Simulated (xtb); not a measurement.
# C4H6OS (SMILES C#CCS(C)=O): levels of theory compared

Wanted: a comparison of 3 runs (GFN2-xTB, GFN0-xTB, GFN1-xTB) of C4H6OS. 

Program for the calculation: xtb 6.7.1.

9 further runs of the same task are left out: 9 set aside as unsound or not needed.

## (1) The system as given

C4H6OS: 12 atoms, total charge 0, spin state singlet. As SMILES, `C#CCS(C)=O`. The C5–H10 distance was set to 1.965 Å, away from the relaxed value. At this shape a bond of the SMILES string is far longer than usual.

Bond lengths: C1–C2 1.199 Å, C2–C3 1.441 Å, C3–S4 1.839 Å, S4–C5 1.800 Å, S4–O6 1.476 Å, C1–H7 1.064 Å, C3–H8 1.094 Å, C3–H9 1.094 Å, C5–H11 1.091 Å, C5–H12 1.090 Å. Some angles: C1–C2–C3 178.5°, C2–C3–S4 110.6°, C3–S4–C5 94.8°, C3–S4–O6 107.1°, C5–S4–O6 106.6°, C2–C1–H7 179.5°, C2–C3–H8 111.6°, C2–C3–H9 111.4°, S4–C3–H8 106.1°, S4–C3–H9 107.4°.

## (2) Energy and gradient at GFN2-xTB (run 1)

The input, coord:

```
$coord
      2.375079603022      5.211870320896     -2.321753421512  c
      1.833295123092      3.390552281982     -1.086817399069  c
      1.114443305285      1.227004841898      0.403042677586  c
     -2.151192410681      1.558462804157      1.543870339023  s
     -2.223568921254     -1.477571187667      3.077572061769  c
     -2.119633984400      3.474456121915      3.570223662459  o
      2.866975313262      6.832877390600     -3.406078271822  h
      2.296278023626      1.038221202048      2.089245298590  h
      1.208551666291     -0.516456480682     -0.703958886219  h
     -1.984779348694     -4.190656653970      0.554634617578  h
     -0.690245143733     -1.593222426494      4.451591926985  h
     -4.036950110445     -1.587931193345      4.047946426764  h
$end
```

Command:

```console
$ xtb --grad --gfn 2 -P 1 -- coord | tee coord.out
```

Log:

```text
* xtb version 6.7.1
[...]
          :  # basis functions                  36          :
[...]
          :  # electrons                        34          :
[...]
          :  Hamiltonian                  GFN2-xTB          :
[...]
          :  net charge                          0          :
          :  unpaired electrons                  0          :
[...]
   *** convergence criteria satisfied after 13 iterations ***
[...]
         ::                     SUMMARY                     ::
         :::::::::::::::::::::::::::::::::::::::::::::::::::::
         :: total energy             -18.710484100190 Eh    ::
         :: gradient norm              0.085809405726 Eh/a0 ::
         :: HOMO-LUMO gap              1.898721570532 eV    ::
         ::.................................................::
         :: SCC energy               -18.963732517590 Eh    ::
         :: -> isotropic ES            0.039352630507 Eh    ::
         :: -> anisotropic ES          0.000505210051 Eh    ::
         :: -> anisotropic XC          0.015696685484 Eh    ::
         :: -> dispersion             -0.008406511188 Eh    ::
         :: repulsion energy           0.253248417400 Eh    ::
         :: add. restraining           0.000000000000 Eh    ::
         :: total charge               0.000000000000 e     ::
         :::::::::::::::::::::::::::::::::::::::::::::::::::::
[...]
        17        2.0000           -0.3900959             -10.6151 (HOMO)
        18                         -0.3203192              -8.7163 (LUMO)
[...]
          | TOTAL ENERGY              -18.710484100190 Eh   |
          | GRADIENT NORM               0.085809405726 Eh/α |
          | HOMO-LUMO GAP               1.898721570532 eV   |
           -------------------------------------------------
[...]
```

Standard error:

```text
normal termination of xtb
```

It took 0.051 s on 1 thread of Intel Xeon Platinum 8259CL at 2.50GHz (Skylake/Cascade Lake), shared host.

## (3) Energy and forces at GFN0-xTB (run 2)

The input, struc.xyz:

```xyz
12

C      1.25683800     2.75800300    -1.22861900
C      0.97013800     1.79420300    -0.57511900
C      0.58973800     0.64930300     0.21328100
S     -1.13836200     0.82470300     0.81698100
C     -1.17666200    -0.78189700     1.62858100
O     -1.12166200     1.83860300     1.88928100
H      1.51713800     3.61580300    -1.80241900
H      1.21513800     0.54940300     1.10558100
H      0.63953800    -0.27329700    -0.37251900
H     -1.05030000    -2.21760000     0.29350000
H     -0.36526200    -0.84309700     2.35568100
H     -2.13626200    -0.84029700     2.14208100
```

Command:

```console
$ xtb -c 0 --gfn0 --grad -- struc.xyz > xtb.out
```

Log:

```text
* xtb version 6.7.1
[...]
          :  # basis functions                  42          :
[...]
          :  # electrons                        34          :
[...]
 Zeroth order Hamiltonian       ...        0 min,  0.000 sec ( 11.825%)
[...]
         ::                     SUMMARY                     ::
         :::::::::::::::::::::::::::::::::::::::::::::::::::::
         :: total energy             -18.121241827407 Eh    ::
         :: gradient norm              0.077253715561 Eh/a0 ::
         :: HOMO-LUMO gap              1.493388103961 eV    ::
         ::.................................................::
         :: H0 energy                -18.312834348760 Eh    ::
         :: repulsion energy           0.257012286555 Eh    ::
         :: electrostat energy        -0.061617603379 Eh    ::
         :: -> Gsolv                   0.000000000000 Eh    ::
         ::    -> Gsasa                0.000000000000 Eh    ::
         ::    -> Gshift               0.000000000000 Eh    ::
         :: dispersion energy         -0.003802161823 Eh    ::
         :: short-range corr.         -0.000000000000 Eh    ::
         :: add. restraining           0.000000000000 Eh    ::
         :: total charge              -0.000000000000 e     ::
         :::::::::::::::::::::::::::::::::::::::::::::::::::::
[...]
        17        2.0000           -0.3994410             -10.8693 (HOMO)
        18                         -0.3445600              -9.3760 (LUMO)
[...]
          | TOTAL ENERGY              -18.121241827407 Eh   |
          | GRADIENT NORM               0.077253715561 Eh/α |
          | HOMO-LUMO GAP               1.493388103961 eV   |
           -------------------------------------------------
[...]
```

Standard error:

```text
normal termination of xtb
```

Run time: 0.042 s. Hardware: 1 thread of Intel Xeon Platinum 8259CL at 2.50GHz (Skylake/Cascade Lake), shared host.

## (4) Energy and gradient at GFN1-xTB (run 3)

The input, detailed.inp:

```
$chrg 0
$spin 0
$end
```

The input, start.xyz:

```xyz
12
start
C      1.25683800     2.75800300    -1.22861900
C      0.97013800     1.79420300    -0.57511900
C      0.58973800     0.64930300     0.21328100
S     -1.13836200     0.82470300     0.81698100
C     -1.17666200    -0.78189700     1.62858100
O     -1.12166200     1.83860300     1.88928100
H      1.51713800     3.61580300    -1.80241900
H      1.21513800     0.54940300     1.10558100
H      0.63953800    -0.27329700    -0.37251900
H     -1.05030000    -2.21760000     0.29350000
H     -0.36526200    -0.84309700     2.35568100
H     -2.13626200    -0.84029700     2.14208100
```

Command:

```console
$ xtb -I detailed.inp --gfn 1 --grad -- start.xyz > run.log 2> xtb.err
```

Log:

```text
* xtb version 6.7.1
[...]
          :  # basis functions                  42          :
[...]
          :  # electrons                        34          :
[...]
          :  Hamiltonian                  GFN1-xTB          :
[...]
          :  net charge                          0          :
          :  unpaired electrons                  0          :
[...]
   *** convergence criteria satisfied after 12 iterations ***
[...]
         ::                     SUMMARY                     ::
         :::::::::::::::::::::::::::::::::::::::::::::::::::::
         :: total energy             -19.836511646125 Eh    ::
         :: gradient norm              0.096139445784 Eh/a0 ::
         :: HOMO-LUMO gap              2.548905612968 eV    ::
         ::.................................................::
         :: SCC energy               -20.083492367105 Eh    ::
         :: -> electrostatic           0.047472382461 Eh    ::
         :: repulsion energy           0.251867783358 Eh    ::
         :: dispersion energy         -0.004887062378 Eh    ::
         :: halogen bond corr.         0.000000000000 Eh    ::
         :: add. restraining           0.000000000000 Eh    ::
         :: total charge               0.000000000000 e     ::
         :::::::::::::::::::::::::::::::::::::::::::::::::::::
[...]
        17        2.0000           -0.4387326             -11.9385 (HOMO)
        18                         -0.3450620              -9.3896 (LUMO)
[...]
          | TOTAL ENERGY              -19.836511646125 Eh   |
          | GRADIENT NORM               0.096139445784 Eh/α |
          | HOMO-LUMO GAP               2.548905612968 eV   |
           -------------------------------------------------
[...]
```

Standard error:

```text
normal termination of xtb
```

It took 0.068 s on 1 thread of Intel Xeon Platinum 8259CL at 2.50GHz (Skylake/Cascade Lake), shared host.

## (5) Overview of the runs

| run | level | energy (Eh) | dipole moment (D) | HOMO energy (eV) | LUMO energy (eV) | wall time |
| --- | --- | --- | --- | --- | --- | --- |
| 1 | GFN2-xTB | -18.710484 | 3.37 | -10.62 | -8.72 | 0.051 s |
| 2 | GFN0-xTB | -18.121242 | 1.82 | -10.87 | -9.38 | 0.042 s |
| 3 | GFN1-xTB | -19.836512 | 4.36 | -11.94 | -9.39 | 0.068 s |

## (6) Outcome

| quantity | value |
| --- | --- |
| run 3: total energy | -19.83651 Eh |
| run 3: dipole moment | 4.36 D |
| run 3: HOMO energy | -11.94 eV |
| run 3: LUMO energy | -9.39 eV |
| run 3: HOMO–LUMO gap | 2.55 eV |
| run 3: dispersion energy | -12.83 kJ/mol |
| run 3: largest force on an atom | 3.984 eV/Å |

The dipole moment (its size) runs from 1.82 D (GFN0-xTB) to 4.36 D (GFN1-xTB). The HOMO–LUMO gap runs from 1.49 eV (GFN0-xTB) to 2.55 eV (GFN1-xTB). Force-field and semi-empirical energies have zeros of their own, so their totals don't compare. All runs together took 0.16 s, the longest 0.068 s.
